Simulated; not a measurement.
`C/C=C(\N)F` → `C=CNCF`  (isomerisation)

Calculated with an electronic-structure code (gas phase, PBE0-D4/def2-TZVP geometries, no zero-point term in ΔE). CCSD(T)/CBS adds triple-zeta CCSD(T) − MP2 to the extrapolated MP2 energy (def2 sets, frozen cores). Each species was taken in one conformer, which may not be the lowest.

| species | CCSD(T)/CBS(def2) energy (Eh) |
| --- | --- |
| `C/C=C(\N)F` | -272.23961 |
| `C=CNCF` | -272.23146 |

Q: Work out ΔE.

A: ΔE = (-272.23146) − (-272.23961) = 0.00815 Eh = +0.22 eV.

Largest T1 diagnostic among the species: 0.012.

In def2-TZVPP, CCSD(T) changes the Hartree–Fock value by +0.04 eV (the triples alone add −0.00 eV) and MP2 changes it by +0.06 eV.

Wall-clock time of a run on species here: PBE0-D4/def2-TZVP vibrational analysis, 2.7 min. It ran on 4 threads (processor not recorded). Development build of the program.
